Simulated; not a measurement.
## Nudged elastic band run: CH$_{6}$BCl

Input:

```yaml
crystal:
  periodic: [false, false, false]
  atoms:
    - { symbol: B, position_ang: [0.077605, -0.117016, 0.026037] }
    - { symbol: H, position_ang: [0.112652, -0.361957, 1.232265] }
    - { symbol: C, position_ang: [1.406313, -0.055253, -0.795763] }
    - { symbol: H, position_ang: [1.584357, -1.117391, -1.101111] }
    - { symbol: H, position_ang: [1.330681, 0.52169, -1.738884] }
    - { symbol: H, position_ang: [2.301853, 0.261579, -0.22658] }
    - { symbol: H, position_ang: [-1.020461, -0.127363, -0.49794] }
    - { symbol: Cl, position_ang: [-0.136475, 2.528931, 0.994944] }
    - { symbol: H, position_ang: [-0.043724, 1.389979, 1.63593] }
basis:
  gaussian: { orbitals: def2-SVP }
hamiltonian:
  xc: revpbe
  dispersion: d4
neb:
  order_check: false
  images: 7
  f_tol: 0.03
  max_iterations: 60
  final_atoms:
    - { symbol: B, position_ang: [0.01771836, 0.81794166, -0.69705937] }
    - { symbol: H, position_ang: [0.11941524, -0.58552561, 2.75599699] }
    - { symbol: C, position_ang: [1.39586628, 0.13454256, -0.97466869] }
    - { symbol: H, position_ang: [1.3967582, -0.85974433, -0.47028279] }
    - { symbol: H, position_ang: [1.49089437, -0.09844582, -2.05898067] }
    - { symbol: H, position_ang: [2.28230501, 0.70492078, -0.63847475] }
    - { symbol: H, position_ang: [-1.03935663, 0.34239587, -1.06948909] }
    - { symbol: Cl, position_ang: [-0.0980476, 2.34174583, 0.20125664] }
    - { symbol: H, position_ang: [0.04724777, 0.12536808, 2.48059974] }
  initial_path:
    images:
      - { positions_ang: [[0.077605, -0.117016, 0.026037], [0.112652, -0.361957, 1.232265], [1.406313, -0.055253, -0.795763], [1.584357, -1.117391, -1.101111], [1.330681, 0.52169, -1.738884], [2.301853, 0.261579, -0.22658], [-1.020461, -0.127363, -0.49794], [-0.136475, 2.528931, 0.994944], [-0.043724, 1.389979, 1.63593]] }
      - { positions_ang: [[0.0567948, -0.08498084, 0.01962646], [0.08337491, -0.26879326, 1.30929733], [1.39951777, -0.04476189, -0.79699044], [1.61075493, -1.10432726, -1.06868383], [1.31074502, 0.5155997, -1.74862135], [2.26604739, 0.32390412, -0.22226608], [-1.02445282, -0.0881195, -0.5219077], [-0.07033778, 2.41079605, 0.91669784], [-0.01964321, 1.26388189, 1.64174577]] }
      - { positions_ang: [[0.0359846, -0.05294568, 0.01321592], [0.05409782, -0.17562953, 1.38632966], [1.39272254, -0.03427079, -0.79821788], [1.63715285, -1.09126352, -1.03625665], [1.29080904, 0.5095094, -1.75835871], [2.23024178, 0.38622925, -0.21795216], [-1.02844465, -0.04887601, -0.54587539], [-0.00420056, 2.29266109, 0.83845168], [0.00443757, 1.13778478, 1.64756154]] }
      - { positions_ang: [[0.0151744, -0.02091052, 0.00680537], [0.02482074, -0.08246579, 1.46336199], [1.38592731, -0.02377968, -0.79944532], [1.66355078, -1.07819978, -1.00382948], [1.27087306, 0.50341909, -1.76809606], [2.19443617, 0.44855437, -0.21363824], [-1.03243647, -0.00963251, -0.56984309], [0.06193666, 2.17452614, 0.76020551], [0.02851836, 1.01168767, 1.65337731]] }
      - { positions_ang: [[-0.0056358, 0.01112464, 0.00039483], [-0.00445635, 0.01069794, 1.54039432], [1.37913208, -0.01328857, -0.80067275], [1.68994871, -1.06513604, -0.9714023], [1.25093708, 0.49732879, -1.77783342], [2.15863056, 0.5108795, -0.20932432], [-1.0364283, 0.02961098, -0.59381079], [0.12807387, 2.05639119, 0.68195935], [0.05259914, 0.88559056, 1.65919308]] }
      - { positions_ang: [[0.00020274, 0.2128289, -0.17396872], [0.02651155, -0.13835795, 1.84429499], [1.38331563, 0.02366921, -0.84417174], [1.61665108, -1.01378811, -0.84612242], [1.3109264, 0.34838514, -1.84812023], [2.18954917, 0.55938982, -0.31661193], [-1.03716038, 0.10780721, -0.71273036], [0.07154351, 2.12772985, 0.56178367], [0.0512613, 0.69553494, 1.86454474]] }
      - { positions_ang: [[0.00604128, 0.41453315, -0.34833227], [0.05747945, -0.28741384, 2.14819566], [1.38749918, 0.06062699, -0.88767072], [1.54335345, -0.96244018, -0.72084255], [1.37091573, 0.19944148, -1.91840704], [2.22046778, 0.60790014, -0.42389954], [-1.03789247, 0.18600343, -0.83164994], [0.01501314, 2.19906851, 0.441608], [0.04992346, 0.50547932, 2.06989641]] }
      - { positions_ang: [[0.01187982, 0.6162374, -0.52269582], [0.08844734, -0.43646972, 2.45209632], [1.39168273, 0.09758478, -0.93116971], [1.47005583, -0.91109226, -0.59556267], [1.43090505, 0.05049783, -1.98869386], [2.25138639, 0.65641046, -0.53118715], [-1.03862455, 0.26419965, -0.95056952], [-0.04151723, 2.27040717, 0.32143232], [0.04858561, 0.3154237, 2.27524808]] }
      - { positions_ang: [[0.01771836, 0.81794166, -0.69705937], [0.11941524, -0.58552561, 2.75599699], [1.39586628, 0.13454256, -0.97466869], [1.3967582, -0.85974433, -0.47028279], [1.49089437, -0.09844582, -2.05898067], [2.28230501, 0.70492078, -0.63847475], [-1.03935663, 0.34239587, -1.06948909], [-0.0980476, 2.34174583, 0.20125664], [0.04724777, 0.12536808, 2.48059974]] }
```

Command:

```bash
$ dft run input.yaml --threads 1 --pin off --max-ram 2048MiB --backend cpu --events-out ev --progress --plain --runs-dir out
```

Output, in part (warnings, iteration lines, the closing report on the highest movable image, with atoms numbered from 0):

```
NEB end point (image 0): max|allowed force component| = 1.759e-2 eV/Å (the criterion of neb.relax_end_points is 1.000e-2)
NEB end point (image 8): max|allowed force component| = 2.320e-2 eV/Å (the criterion of neb.relax_end_points is 1.000e-2)
NEB iter   1: max|band force component| = 3.995e0 eV/Å  barrier→ = 1.4298 eV  barrier← = 2.3285 eV  Δτ_max = 0.1962 Å  (230 SCF iters)
NEB iter   2: max|band force component| = 1.992e0 eV/Å  barrier→ = 0.6235 eV  barrier← = 1.5221 eV  Δτ_max = 0.2000 Å  (207 SCF iters)
NEB iter   3: max|band force component| = 2.887e0 eV/Å  barrier→ = 0.3260 eV  barrier← = 1.2246 eV  Δτ_max = 0.1021 Å  (206 SCF iters)
NEB iter   4: max|band force component| = 2.715e0 eV/Å  barrier→ = 0.1967 eV  barrier← = 1.0953 eV  Δτ_max = 0.0998 Å  (192 SCF iters)
NEB iter   5: max|band force component| = 9.071e-1 eV/Å  barrier→ = 0.1220 eV  barrier← = 1.0206 eV  Δτ_max = 0.1998 Å  (193 SCF iters)
NEB iter   6: max|band force component| = 8.158e0 eV/Å  barrier→ = 0.1163 eV  barrier← = 1.0149 eV  Δτ_max = 0.1002 Å  (211 SCF iters)
NEB iter   7: max|band force component| = 1.063e0 eV/Å  barrier→ = 0.0611 eV  barrier← = 0.9597 eV  Δτ_max = 0.1990 Å  (191 SCF iters)
NEB iter   8: max|band force component| = 5.905e-1 eV/Å  barrier→ = 0.0555 eV  barrier← = 0.9541 eV  Δτ_max = 0.0523 Å  (192 SCF iters)
NEB iter   9: max|band force component| = 2.179e-1 eV/Å  barrier→ = 0.0544 eV  barrier← = 0.9530 eV  CI = image 1  Δτ_max = 0.2000 Å  (183 SCF iters)
NEB iter  10: max|band force component| = 2.059e0 eV/Å  barrier→ = 0.1253 eV  barrier← = 1.0239 eV  CI = image 1  Δτ_max = 0.0963 Å  (196 SCF iters)
NEB iter  11: max|band force component| = 3.406e-1 eV/Å  barrier→ = 0.1044 eV  barrier← = 1.0030 eV  CI = image 1  Δτ_max = 0.0451 Å  (187 SCF iters)
NEB iter  12: max|band force component| = 2.605e-1 eV/Å  barrier→ = 0.0963 eV  barrier← = 0.9950 eV  CI = image 1  Δτ_max = 0.0271 Å  (177 SCF iters)
NEB iter  13: max|band force component| = 8.363e-2 eV/Å  barrier→ = 0.0952 eV  barrier← = 0.9939 eV  CI = image 1  Δτ_max = 0.0202 Å  (184 SCF iters)
NEB iter  14: max|band force component| = 3.291e-2 eV/Å  barrier→ = 0.0950 eV  barrier← = 0.9936 eV  CI = image 1  Δτ_max = 0.0108 Å  (184 SCF iters)
NEB iter  15: max|band force component| = 4.171e-2 eV/Å  barrier→ = 0.0949 eV  barrier← = 0.9936 eV  CI = image 1  Δτ_max = 0.0054 Å  (178 SCF iters)
NEB iter  16: max|band force component| = 2.667e-2 eV/Å  barrier→ = 0.0949 eV  barrier← = 0.9936 eV  CI = image 1  Δτ_max = 0.0000 Å  (350 SCF iters)
Total energy: -14325.44141792 eV, -526.4502619758 hartree
Atom 0 at     0.049576     0.154931     0.064853 Å, force    -0.002535    -0.002694     0.001671 eV/Å
Atom 1 at     0.119820    -0.233741     1.291779 Å, force     0.000587    -0.000064    -0.001345 eV/Å
Atom 2 at     1.390253     0.004985    -0.747526 Å, force     0.002376     0.004537    -0.001311 eV/Å
Atom 3 at     1.530271    -1.073828    -0.986260 Å, force    -0.001483    -0.001799    -0.000416 eV/Å
Atom 4 at     1.340352     0.542598    -1.716738 Å, force     0.000938    -0.001651     0.001164 eV/Å
Atom 5 at     2.291787     0.344527    -0.200420 Å, force     0.000230    -0.000267    -0.000582 eV/Å
Atom 6 at    -1.067994    -0.028502    -0.365933 Å, force    -0.000064     0.000095    -0.001210 eV/Å
Atom 7 at    -0.084834     2.274294     0.793865 Å, force    -0.000312    -0.004940     0.002348 eV/Å
Atom 8 at     0.043570     0.937937     1.395278 Å, force     0.000263     0.006782    -0.000318 eV/Å
Dipole moment:     0.120295    -0.152570     0.100350 e Å
```

It converged. A vibrational analysis at the climbing image gives one clearly imaginary mode, 347i cm⁻¹: a first-order saddle point. The orbitals stay closed-shell, which can raise the energy where a bond breaks towards radicals; this wasn't checked here.

Final band (atoms are numbered from 1 in the order of the input):

```json
{"image": "0", "path coordinate (Å)": "0.00", "energy (eV)": "0.000", "B1–H2 (Å)": "1.23", "Cl8–H9 (Å)": "1.31", "B1–Cl8 (Å)": "2.83"}
{"image": "1", "path coordinate (Å)": "0.73", "energy (eV)": "0.095", "B1–H2 (Å)": "1.29", "Cl8–H9 (Å)": "1.47", "B1–Cl8 (Å)": "2.25"}
{"image": "2", "path coordinate (Å)": "1.19", "energy (eV)": "-0.222", "B1–H2 (Å)": "1.47", "Cl8–H9 (Å)": "1.87", "B1–Cl8 (Å)": "1.96"}
{"image": "3", "path coordinate (Å)": "1.65", "energy (eV)": "-0.576", "B1–H2 (Å)": "1.83", "Cl8–H9 (Å)": "2.29", "B1–Cl8 (Å)": "1.83"}
{"image": "4", "path coordinate (Å)": "2.11", "energy (eV)": "-0.770", "B1–H2 (Å)": "2.26", "Cl8–H9 (Å)": "2.65", "B1–Cl8 (Å)": "1.79"}
{"image": "5", "path coordinate (Å)": "2.58", "energy (eV)": "-0.858", "B1–H2 (Å)": "2.66", "Cl8–H9 (Å)": "2.97", "B1–Cl8 (Å)": "1.78"}
{"image": "6", "path coordinate (Å)": "3.04", "energy (eV)": "-0.888", "B1–H2 (Å)": "3.05", "Cl8–H9 (Å)": "3.18", "B1–Cl8 (Å)": "1.77"}
{"image": "7", "path coordinate (Å)": "3.50", "energy (eV)": "-0.897", "B1–H2 (Å)": "3.39", "Cl8–H9 (Å)": "3.22", "B1–Cl8 (Å)": "1.77"}
{"image": "8", "path coordinate (Å)": "3.96", "energy (eV)": "-0.899", "B1–H2 (Å)": "3.73", "Cl8–H9 (Å)": "3.18", "B1–Cl8 (Å)": "1.77"}
```

The run took 3.5 min on 1 thread of Arm Neoverse V1 (shared host), peak memory 0.13 GiB.
